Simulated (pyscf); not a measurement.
Four-centre exchange: `[CH3][SnH3]` + `[OH2]` → `[OH][CH2][SnH3]` + `[H][H]`

Gas phase, singlet surface, charge 0. Bonds broken: C1–H3, O9–H10. Bonds formed: C1–O9, H3–H10. Structures and frequencies: ωB97X-D3(BJ)/def2-SVP in PySCF.

Transition state (Å):

```xyz
11

C     -0.9941    -0.5916     0.3850
Sn     0.1106     0.7026    -0.9120
H     -2.3289     0.5258    -0.5665
H     -1.5711    -1.3746    -0.1143
H     -0.6010    -0.9208     1.3549
H     -0.0296     2.3126    -0.3621
H      1.7855     0.2769    -0.7874
H     -0.4219     0.4530    -2.5053
O     -2.2861     0.3506     1.5986
H     -2.6304     0.6219     0.6648
H     -1.8245     1.1437     1.9190
```

One imaginary mode, 1074i cm⁻¹; descent along it reached the two sides named.

```json
[
 {"bond": "C1–H3", "change": "breaks", "reactant side (Å)": "1.101", "saddle": "1.984", "product side": "4.0"},
 {"bond": "O9–H10", "change": "breaks", "reactant side (Å)": "0.965", "saddle": "1.032", "product side": "2.402"},
 {"bond": "C1–O9", "change": "forms", "reactant side (Å)": "3.4", "saddle": "2.007", "product side": "1.417"},
 {"bond": "H3–H10", "change": "forms", "reactant side (Å)": "2.7", "saddle": "1.271", "product side": "0.762"}
]
```

Electronic energies relative to the separated reactants (eV):

| level | barrier | reaction energy | reverse barrier |
|---|---|---|---|
| ωB97X-D3(BJ)/def2-TZVP | 5.01 | +1.33 | 3.68 |
| PBE/def2-TZVP | 4.50 | +1.28 | 3.22 |
| r²SCAN/def2-TZVP | 4.73 | +1.31 | 3.42 |
| B3LYP-D3(BJ)/def2-TZVP | 4.76 | +1.30 | 3.46 |
| PBE0-D3(BJ)/def2-TZVP | 4.85 | +1.35 | 3.50 |
| M06-2X/def2-TZVP | 5.06 | +1.31 | 3.75 |
| ωB97M-D3(BJ)/def2-TZVP | 4.92 | +1.38 | 3.54 |
| HF/def2-TZVP | 5.89 | +1.51 | 4.38 |

With ωB97M-D3(BJ)/def2-TZVP energies and thermal terms (ideal gas, 1 atm, RRHO with modes under 100 cm⁻¹ raised to 100, one conformer, R ln 2 for chiral ones without a mode under 150 cm⁻¹), in eV:

```
T (K)   ΔH‡   ΔG‡     ΔH     ΔG
-----  ----  ----  -----  -----
298    4.76  5.20  +1.24  +1.31
600    4.78  5.64  +1.27  +1.36
900    4.82  6.06  +1.31  +1.40
1200   4.86  6.47  +1.35  +1.43
```

From the product side, •H₂C–OH + SnH₃• + H₂ lies, by one bond made or cut, 1.00 eV under this saddle at ωB97M-D3(BJ)/def2-TZVP. The same reactants have a lower exit, to H₃C–SnH₂–OH + H₂ (barrier +1.48 eV at ωB97M-D3(BJ)/def2-TZVP, against +4.92 eV here). HO–CH₂–SnH₃ lies 1.38 eV over its isomer H₃C–SnH₂–OH (electronic energy, ωB97M-D3(BJ)/def2-TZVP). This is the saddle that the search found; another between the same sides may lie lower. Elements past Kr carry the def2 core potentials, without spin-orbit coupling.
